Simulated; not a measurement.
`CC1(F)C=C1` + H₂O → `OC1(F)C=C1` + CH₄  (formal hydrolysis of a C–C bond)

Gas-phase electronic energies from the program, PBE0-D4/def2-TZVP geometries. CCSD(T)/CBS adds triple-zeta CCSD(T) − MP2 to the extrapolated MP2 energy (def2 sets, frozen cores). This one scheme is used for every species. DFT in def2-TZVPP. HSE06 is defined as in plane-wave codes. One conformer a species, not always the lowest.

| level | ΔE (kJ/mol) |
| --- | --- |
| HSE06-D4 | 14.7 |
| BHLYP-D4 | 13.9 |
| BLYP | 8.0 |
| HF/def2-SVP | -3.3 |

(1) What does CCSD(T)/CBS give? (Estimate.)

(2) What do rigid-rotor, harmonic-oscillator terms from PBE0-D4/def2-TZVP frequencies (298.15 K, 1 bar) make of the CCSD(T)/CBS value? (An estimate is asked.)

Largest T1 diagnostic among the species: 0.011.

Answers

(1) Computed: +24.9 kJ/mol. The listed levels differ from it by -10.2, -11.0, -16.9, -28.2 kJ/mol.

(2) The calculation gave: ΔZPE = -0.4 kJ/mol, ΔH = +23.7 kJ/mol, ΔS = -8 J/(mol·K), ΔG = +26.1 kJ/mol.

Leaving LDA and LC-ωPBE aside and taking each functional with its dispersion term where it has one, the values, not all of them listed here, spread over 7.9 kJ/mol, from B97M-V to PBE-QIDH. The D4 term adds +3.4 kJ/mol with B3LYP and +1.9 kJ/mol with PBE0; it sums over pairs of atoms, weighted by their polarisabilities, and B3LYP, whose exchange is more repulsive, gets the larger term.

B3LYP here is the variant with VWN-RPA as its local correlation; programs differ in this.

CCSD(T)/CBS has its own doubt, a few kJ/mol and more with outer-core shells, so smaller differences from it don't rank the levels.

Wall times of runs on species here (3 to 10 atoms): BHLYP-D4/def2-TZVPP single point (4 runs), 0.25 to 4.2 s each; CCSD(T)/def2-SVP single point (4 runs), 0.15 to 7 s each; PBE0-D4/def2-TZVP relaxation (4 runs), 0.8 to 30 s each; PBE0-D4/def2-TZVP vibrational analysis (4 runs), 0.8 s to 3.4 min each. They ran on 2 threads of Arm Neoverse V1 or Arm Neoverse V2 (where recorded). Some hosts were shared, and the program was a development build.
